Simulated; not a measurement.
Diatomic Na₂, closed-shell singlet (the spin of the measured ground state).

D_e counts from the fitted minimum to each atom's lowest state at the same level, without counterpoise. The singlet is restricted.

Correlated levels freeze the inner cores; with def2 sets outer-core shells near the valence are correlated too.

Codes used: the program.

PBE/def2-TZVPP gives 74.6 kJ/mol for the bond energy D_e.

Predict the shift from PBE, with its sign, for: r2SCAN/def2-TZVPP, PBE0/def2-TZVPP, wB97M-V/def2-TZVPP, B2PLYP/def2-TZVPP, CCSD(T)/def2-QZVPP.

r2SCAN/def2-TZVPP -16.7; PBE0/def2-TZVPP -8.0; wB97M-V/def2-TZVPP 2.3; B2PLYP/def2-TZVPP -6.1; CCSD(T)/def2-QZVPP 3.0 kJ/mol. 2 of 5 lie above PBE; the widest gap is to r2SCAN/def2-TZVPP.

Doubts at one or more of the structures used: a restricted determinant that unrestricted orbitals would lower (CCSD(T)/def2-QZVPP).
